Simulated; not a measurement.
## Antiferromagnetic (type II) rock-salt NiO: elastic constant C13 by level of theory

No measured value is used here. The elastic tensor's axes run along the edges of the slightly distorted rock-salt cube, not with z along the threefold axis of the magnetic order.

```tsv
level (code)	value (GPa)	cell (Å³/atom)
LDA	163	8.38
PBE	…	9.21
PBEsol	138	8.74
```

### Question
Complete the blanks.

### Answer

- PBE, value (GPa): 121

Spin-polarised runs: LDA (opposed moments), PBE (opposed moments), PBEsol (opposed moments). Each level is taken at its own relaxed cell. The program's density-functional and Hartree–Fock values are scalar-relativistic unless marked +SOC, with PAW data made under PBE.
